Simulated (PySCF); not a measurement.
Z-matrix (Å, degrees):
```
N
H 1 1.0030
C 1 1.3637 2 125.00
C 1 1.3637 2 125.00 3 180.00
C 4 1.3714 1 107.67 2 180.00
C 3 1.3714 1 107.67 2 -180.00
H 3 1.0779 1 121.32 2 0.00
H 4 1.0779 1 121.32 2 0.00
H 5 1.0786 4 125.75 8 0.00
H 6 1.0786 3 125.75 7 0.01
```
Charge 0, multiplicity 1.

Task: What is the computed HOMO–LUMO gap, dipole moment and hole reorganisation energy (four-point) (ωB97X-D3(BJ)/def2-TZVP // PBE0-D3(BJ)/def2-TZVP run with PySCF 2.14.0)?

Result: 
```yaml
HOMO–LUMO gap: 11.35 eV
dipole_moment: 1.96 D
hole reorganisation energy (four-point): 0.381 eV
```
